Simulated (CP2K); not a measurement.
# C2HF3 (trifluoroethylene) at PM6, part 2 of 2

CP2K 2026.2.

## 3. The triplet

File molecule.pdb:

```
HETATM    1 F    MOL A   1      -0.886  -0.776   1.312  1.00  0.00           F
HETATM    2 C    MOL A   1      -0.353   0.182   0.554  1.00  0.00           C
HETATM    3 C    MOL A   1       0.343  -0.121  -0.527  1.00  0.00           C
HETATM    4 F    MOL A   1       0.578  -1.334  -0.955  1.00  0.00           F
HETATM    5 F    MOL A   1       0.886   0.787  -1.303  1.00  0.00           F
HETATM    6 H    MOL A   1      -0.525   1.198   0.873  1.00  0.00           H
END
```

File mol.inp:

```
&global
  project_name mol
  run_type ENERGY
  print_level MEDIUM
&end
&force_eval
  method Quickstep
  &dft
    charge 0
    multiplicity 3
    spin_polarized T
    # Quickstep
    &qs
      method PM6
      eps_default 1.0E-10
      &se
        &coulomb
          cutoff [angstrom] 50
          rc_range [angstrom] 0
        &end
        &exchange
          cutoff [angstrom] 50
          rc_range [angstrom] 0
        &end
      &end
    &end
    # cluster boundary conditions
    &poisson
      periodic NONE
      poisson_solver ANALYTIC
    &end
    &scf
      scf_guess ATOMIC
      eps_scf 1.0E-06
      max_scf 80
      added_mos 4
      &diagonalization
        algorithm STANDARD
      &end
      &mixing
        method DIRECT_P_MIXING
        alpha 0.4
      &end
    &end
    &print
      &moments
        periodic F
        reference COM
        max_moment 1
      &end
      &mo ON
        energies T
        occupation_numbers T
        ndigits 6
        &each
          qs_scf 0
        &end
        add_last NUMERIC
      &end
      &hirshfeld OFF
      &end
    &end
  &end
  # atoms, cell and kinds
  &subsys
    &cell
      abc [angstrom] 11.8 12.5 12.6
      periodic NONE
    &end
    &topology
      coord_file_name molecule.pdb
      coord_file_format PDB
      conn_file_format OFF
      &center_coordinates
      &end
    &end
  &end
&end
```

Run with:

```sh
$ OMP_NUM_THREADS=1 cp2k.psmp -i mol.inp -o mol.out
```

Standard output:

```text
CP2K| version string:                                       CP2K version 2026.2
 CP2K| Input file name                                                   mol.inp

 GLOBAL| Basis set file name                                           BASIS_SET
 GLOBAL| Potential file name                                           POTENTIAL
 GLOBAL| Coordinate file name                                       molecule.pdb
 GLOBAL| Method name                                                        CP2K
 GLOBAL| Project name                                                        mol
 GLOBAL| Run type                                                         ENERGY
 GLOBAL| FFT library                                                       FFTW3
 GLOBAL| Diagonalization library                                       ScaLAPACK
 GLOBAL| Global print level                                               MEDIUM
 GLOBAL| Total number of message passing processes                             1
 GLOBAL| Number of threads for this process                                    1
 GLOBAL| CPU model name                          Intel(R) Xeon(R) Platinum 8488C

 CELL| Volume [angstrom^3]:                                          1858.500000
 CELL| Vector a [angstrom]:      11.800     0.000     0.000   |a| =    11.800000
 CELL| Vector b [angstrom]:       0.000    12.500     0.000   |b| =    12.500000
 CELL| Vector c [angstrom]:       0.000     0.000    12.600   |c| =    12.600000
 CELL| Angle (b,c), alpha [degree]:                                    90.000000
 CELL| Angle (a,c), beta  [degree]:                                    90.000000
 CELL| Angle (a,b), gamma [degree]:                                    90.000000
 CELL| Numerically orthorhombic:                                             YES
 CELL| Periodicity                                                          NONE

                                   2008 - 2015

 SEMIEMPIRICAL|                             Coulomb Integral cutoff/taper values
 SEMIEMPIRICAL| Cutoff [a.u.]                                             94.486
 SEMIEMPIRICAL| Taper  [a.u.]                                             94.486
 SEMIEMPIRICAL| Range  [a.u.]                                              0.000

 SEMIEMPIRICAL|                            Exchange Integral cutoff/taper values
 SEMIEMPIRICAL| Cutoff [a.u.]                                             94.486
 SEMIEMPIRICAL| Taper  [a.u.]                                             94.486
 SEMIEMPIRICAL| Range  [a.u.]                                              0.000

 ATOMIC KIND INFORMATION

  1. Atomic kind: F                                     Number of atoms:       3

     Orbital Basis Set                                           Fluorine_STO-6G

       Number of orbital shell sets:                                           2
       Number of orbital shells:                                               2
       Number of primitive Cartesian functions:                               12
       Number of Cartesian basis functions:                                    4
       Number of spherical basis functions:                                    4
       Norm type:                                                              2

     AE Potential information for                                       Fluorine
       Gaussian exponent of the core charge distribution:               3.858025
       Electronic configuration (s p d ...):                       2   5   0   0

  2. Atomic kind: C                                     Number of atoms:       2

     Orbital Basis Set                                             Carbon_STO-6G

       Number of orbital shell sets:                                           2
       Number of orbital shells:                                               2
       Number of primitive Cartesian functions:                               12
       Number of Cartesian basis functions:                                    4
       Number of spherical basis functions:                                    4
       Norm type:                                                              2

     AE Potential information for                                         Carbon
       Gaussian exponent of the core charge distribution:               3.373250
       Electronic configuration (s p d ...):                       2   2   0   0

  3. Atomic kind: H                                     Number of atoms:       1

     Orbital Basis Set                                           Hydrogen_STO-6G

       Number of orbital shell sets:                                           1
       Number of orbital shells:                                               1
       Number of primitive Cartesian functions:                                6
       Number of Cartesian basis functions:                                    1
       Number of spherical basis functions:                                    1
       Norm type:                                                              2

     AE Potential information for                                       Hydrogen
       Gaussian exponent of the core charge distribution:              12.500000
       Electronic configuration (s p d ...):                       1   0   0   0

 MOLECULE KIND INFORMATION

 All atoms are their own molecule, skipping detailed information

 TOTAL NUMBERS AND MAXIMUM NUMBERS

[... 69 lines left out ...]
  Step     Update method      Time    Convergence         Total energy    Change
[... 61 lines left out ...]
  *** SCF run converged in    59 steps ***

  Core-core repulsion energy [eV]:                           2225.61236223464402
  Core Hamiltonian energy [eV]:                             -2790.62357045767158
  Two-electron integral energy [eV]:                        -2203.94019708330325
  Electronic energy [eV]:                                   -3892.59366899932365

  Total energy [eV]:                                        -1666.98130676467940

  Atomic reference energy [eV]:                              1665.66065234529242
  Heat of formation [kcal/mol]:                               -30.45501682062865

 MO| ALPHA EIGENVALUES AND OCCUPATION NUMBERS
 MO|
 MO|  Index      Eigenvalue [a.u.]        Eigenvalue [eV]             Occupation
 MO|      1              -1.591148             -43.297329               1.000000
 MO|      2              -1.545389             -42.052173               1.000000
 MO|      3              -1.523597             -41.459175               1.000000
[... 16 lines of this table left out ...]
 MO|     20               0.115652               3.147053               0.000000
 MO| Sum:                                                              16.000000
 MO| E(Fermi):           -0.276880 a.u.         -7.534300 eV
 MO| Band gap:            0.265668 a.u.          7.229204 eV

 MO| BETA EIGENVALUES AND OCCUPATION NUMBERS
 MO|
 MO|  Index      Eigenvalue [a.u.]        Eigenvalue [eV]             Occupation
 MO|      1              -1.586298             -43.165352               1.000000
 MO|      2              -1.531820             -41.682947               1.000000
 MO|      3              -1.502824             -40.893910               1.000000
[... 14 lines of this table left out ...]
 MO|     18               0.081303               2.212373               0.000000
 MO| Sum:                                                              14.000000
 MO| E(Fermi):           -0.533970 a.u.        -14.530067 eV
 MO| Band gap:            0.432116 a.u.         11.758471 eV

 POPULATION ANALYSIS

 # Atom  Element  Kind  Atomic population (alpha,beta)   Net charge  Spin moment
      1     F        1           3.562672     3.514229    -0.076901     0.048443
      4     F        1           3.701891     3.552875    -0.254766     0.149016
      5     F        1           3.771236     3.541612    -0.312848     0.229624
      2     C        2           2.607945     1.569149    -0.177094     1.038797
      3     C        2           1.959773     1.405238     0.634989     0.554535
      6     H        3           0.396483     0.416897     0.186620    -0.020414
 # Total charge and spin        16.000000    14.000000    -0.000000

 SE_DIPOLE| Dipole type                                             non-periodic
 SE_DIPOLE| Moment [a.u.]           0.45497330      -0.41540566      -0.71523983
 SE_DIPOLE| Moment [Debye]          1.15642668      -1.05585576      -1.81795813
 SE_DIPOLE| Derivative [a.u.]       0.00000000       0.00000000       0.00000000

 ENERGY| Total FORCE_EVAL ( QS ) energy [hartree]            -61.260438482368393

 MEMORY| Estimated peak process memory [MiB]                                 187

 -------------------------------------------------------------------------------
 ----                             MULTIGRID INFO                            ----
 -------------------------------------------------------------------------------
 total grid count     :           930              cutoff [a.u.]            1.00

 -------------------------------------------------------------------------------
 -                                                                             -
 -                                T I M I N G                                  -
 -                                                                             -
 -------------------------------------------------------------------------------
 SUBROUTINE                       CALLS  ASD         SELF TIME        TOTAL TIME
                                MAXIMUM       AVERAGE  MAXIMUM  AVERAGE  MAXIMUM
 CP2K                                 1  1.0    0.003    0.003    0.120    0.120
 qs_energies                          1  2.0    0.000    0.000    0.113    0.113
 scf_env_do_scf                       1  3.0    0.000    0.000    0.112    0.112
 scf_env_do_scf_inner_loop           59  4.0    0.002    0.002    0.112    0.112
 qs_scf_new_mos                      59  5.0    0.000    0.000    0.086    0.086
 calculate_dm_sparse                118  6.0    0.000    0.000    0.052    0.052
 cp_dbcsr_plus_fm_fm_t              118  7.0    0.001    0.001    0.051    0.051
 dbcsr_multiply_generic             118  8.0    0.002    0.002    0.038    0.038
 make_m2s                           236  9.0    0.001    0.001    0.022    0.022
 qs_ks_update_qs_env                 59  5.0    0.000    0.000    0.020    0.020
 rebuild_ks_matrix                   59  6.0    0.000    0.000    0.019    0.019
 build_se_fock_matrix                59  7.0    0.000    0.000    0.019    0.019
 build_fock_matrix_coulomb           59  8.0    0.002    0.002    0.016    0.016
 dbcsr_complete_redistribute        354  8.3    0.006    0.006    0.015    0.015
 eigensolver_simple                 118  6.0    0.002    0.002    0.013    0.013
 -------------------------------------------------------------------------------

 -------------------------------------------------------------------------------
```

It took 1 s on 1 thread of Intel Xeon Platinum 8488C (Sapphire Rapids), shared host; peak memory 0.19 GiB.

## 4. Outcome

What follows sums up all 2 parts.

At PM6:

```
                                        quantity            value
                           singlet: total energy     -61.40874 Eh
                          singlet: dipole moment           1.13 D
                            singlet: HOMO energy        -10.98 eV
                            singlet: LUMO energy         -0.05 eV
                          singlet: HOMO–LUMO gap         10.94 eV
                      singlet: heat of formation  -123.5 kcal/mol
                           triplet: total energy     -61.26044 Eh
                          triplet: dipole moment           2.40 D
     triplet: HOMO energy (highest over α and β)         -7.53 eV
      triplet: LUMO energy (lowest over α and β)         -2.77 eV
                      triplet: heat of formation   -30.5 kcal/mol
vertical energy of the triplet above the singlet         4.035 eV
```

What this shows: At this shape the triplet lies 4.04 eV (93 kcal/mol) above the singlet.
